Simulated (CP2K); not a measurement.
# S2F2 (Difluorodisulfane): GFN1-xTB

What is the vertical electron affinity of S2F2 (Difluorodisulfane) at GFN1-xTB? 

The calculation is run with CP2K 2026.2.

1 further run of the same task is left out (it didn't finish).

## Step 1: The system as given

The species is S2F2 (4 atoms), meant as a singlet with charge 0. As SMILES, `FSSF`. Geometry: relaxed at GFN2-xTB.

Bond lengths: F1–S2 1.695 Å, S2–S3 1.921 Å, S3–F4 1.694 Å. Angles: F1–S2–S3 106.1°, S2–S3–F4 105.9°.

## Step 2: A single-point energy at GFN1-xTB

mol.inp reads:

```
&GLOBAL
  PROJECT_NAME mol
  RUN_TYPE ENERGY
  PRINT_LEVEL MEDIUM
&END GLOBAL
&FORCE_EVAL
  METHOD QS
  &DFT
    ! Quickstep
    &QS
      METHOD XTB
      EPS_DEFAULT 1.0E-10
      &XTB
        GFN_TYPE TBLITE
        &TBLITE
          METHOD GFN1
        &END TBLITE
        CHECK_ATOMIC_CHARGES F
      &END XTB
    &END QS
    &POISSON
      PERIODIC NONE
      POISSON_SOLVER ANALYTIC
    &END POISSON
    &SCF
      SCF_GUESS ATOMIC
      EPS_SCF 1.0E-07
      MAX_SCF 150
      ADDED_MOS 2
      &DIAGONALIZATION
        ALGORITHM STANDARD
      &END DIAGONALIZATION
      &MIXING
        METHOD DIRECT_P_MIXING
        ALPHA 0.4
      &END MIXING
    &END SCF
    ! extra output
    &PRINT
      &MOMENTS
        PERIODIC F
        REFERENCE COM
        MAX_MOMENT 1
      &END MOMENTS
      &MO ON
        ENERGIES T
        OCCUPATION_NUMBERS T
        NDIGITS 6
        &EACH
          QS_SCF 0
        &END EACH
        ADD_LAST NUMERIC
      &END MO
      &HIRSHFELD OFF
      &END HIRSHFELD
    &END PRINT
  &END DFT
  &SUBSYS
    ! box in angstrom
    &CELL
      ABC 13 11.1 12.1
      PERIODIC NONE
    &END CELL
    &COORD
      UNIT bohr
      F     -3.4153776    -0.4189334    -1.1864834
      S     -0.8676678     1.5221555    -1.1785466
      S      1.9947571    -0.5735886    -0.4115823
      F      2.2882694    -0.5296146     2.7766124
    &END COORD
    &TOPOLOGY
      &CENTER_COORDINATES
      &END CENTER_COORDINATES
    &END TOPOLOGY
  &END SUBSYS
&END FORCE_EVAL
```

Run with:

```console
OMP_NUM_THREADS=1 cp2k.psmp -i mol.inp > mol.out 2>&1
```

What it wrote (excerpt; [...] marks lines left out):

```text
CP2K| version string:                                       CP2K version 2026.2
[...]
 GLOBAL| Method name                                                        CP2K
[...]
 GLOBAL| Run type                                                         ENERGY
[...]
                             - Atoms:                                          4
[...]
                             - Spherical basis functions:                     26
[...]
 Number of electrons:                                                         26
[...]
  *** SCF run converged in    20 steps ***
[...]
  Fermi energy:                                                -0.37080389991643
[...]
 TB_DIPOLE| Moment [Debye]          1.20174213       1.00977057      -1.69280519
 TB_DIPOLE| Derivative [a.u.]       0.00000000       0.00000000       0.00000000
[...]
 ENERGY| Total FORCE_EVAL ( QS ) energy [hartree]            -17.619765872060931
[...]
```

It took 0.4 s on 1 thread of Arm Neoverse N1, shared host; peak memory 0.14 GiB.

## Step 3: The doublet anion

Changes to mol.inp since step 2:

```diff
@@ -5,6 +5,10 @@
 &END GLOBAL
+
 &FORCE_EVAL
-  METHOD QS
+  METHOD Quickstep
   &DFT
-    ! Quickstep
+    CHARGE -1
+    MULTIPLICITY 2
+    UNRESTRICTED_KOHN_SHAM T
+    # Quickstep
     &QS
@@ -20,2 +24,3 @@
     &END QS
+    # cluster boundary conditions
     &POISSON
@@ -28,3 +33,3 @@
       MAX_SCF 150
-      ADDED_MOS 2
+      ADDED_MOS 4
       &DIAGONALIZATION
@@ -36,4 +41,7 @@
       &END MIXING
+      &SMEAR ON
+        METHOD FERMI_DIRAC
+        ELECTRONIC_TEMPERATURE [K] 300
+      &END SMEAR
     &END SCF
-    ! extra output
     &PRINT
@@ -58,5 +66,5 @@
   &SUBSYS
-    ! box in angstrom
+    # vacuum box
     &CELL
-      ABC 13 11.1 12.1
+      ABC [angstrom] 13 11.1 12.1
       PERIODIC NONE
```

Run with:

```console
OMP_NUM_THREADS=1 cp2k.psmp mol.inp > mol.out
```

What it wrote (excerpt; [...] marks lines left out):

```text
CP2K| version string:                                       CP2K version 2026.2
[...]
 GLOBAL| Method name                                                        CP2K
[...]
 GLOBAL| Run type                                                         ENERGY
[...]
                             - Atoms:                                          4
[...]
                             - Spherical basis functions:                     26
[...]
 Number of electrons:                                                         14
[...]
  *** SCF run converged in    18 steps ***
[...]
  Fermi energy:                                                -0.01682888808127
[...]
 TB_DIPOLE| Moment [Debye]          1.39550867       1.16733504      -1.95428844
 TB_DIPOLE| Derivative [a.u.]       0.00000000       0.00000000       0.00000000
[...]
 ENERGY| Total FORCE_EVAL ( QS ) energy [hartree]            -17.796701544433905
[...]
```

It took 0.44 s on 1 thread of Arm Neoverse N1, shared host; peak memory 0.14 GiB.

## Step 4: Results

At GFN1-xTB:

```
                                               quantity         value
                             singlet S2F2: total energy  -17.61977 Eh
singlet S2F2: dipole moment (from atomic charges alone)        2.31 D
                              singlet S2F2: HOMO energy     -13.33 eV
                              singlet S2F2: LUMO energy      -9.19 eV
                            singlet S2F2: HOMO–LUMO gap       4.14 eV
                            doublet anion: total energy  -17.79670 Eh
      doublet anion: HOMO energy (highest over α and β)      -0.50 eV
       doublet anion: LUMO energy (lowest over α and β)      -0.42 eV
      vertical electron affinity (to the doublet anion)      4.815 eV
```

In words: At fixed nuclei the extra electron is bound by 4.81 eV (111 kcal/mol). A minimal valence basis can't be trusted even for the sign of an electron affinity. xTB total energies overstate such differences by several eV unless an empirical shift is taken off; none is applied here. The dipole (singlet S2F2) comes from point charges on the atoms alone, without atomic dipoles, so it is partial.
